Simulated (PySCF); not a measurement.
Lewis adducts of Ga(CH3)3. Gas-phase values, no solvent. One relaxed conformer stands for each flexible species; it need not be the lowest. Strings in code marks are SMILES.

Method: PySCF with PBE-D3(BJ)/def2-TZVP // PBE0-D3(BJ)/def2-SVP. All candidates: neutral, multiplicity 1. Excitations are Tamm–Dancoff values on a coarser integration grid. The basis has no diffuse functions, so Rydberg states are missing or too high.

```
Property                Value
-------------------  --------
T1 excitation (TDA)   4.94 eV
HOMO–LUMO gap         4.96 eV
HOMO                 -5.65 eV
```

### Question
Name which member has these values.
A) [Ga(CH3)3(pyridine)]
B) `CSC`
C) [Ga(CH3)3(H2S)]
D) [Ga(CH3)3(S(CH3)2)]

### Answer
D, [Ga(CH3)3(S(CH3)2)]. The others give [Ga(CH3)3(H2S)]: 4.55 eV, 4.56 eV, -5.84 eV; `CSC`: 4.71 eV, 5.04 eV, -5.02 eV; [Ga(CH3)3(pyridine)]: 2.60 eV, 2.63 eV, -5.34 eV
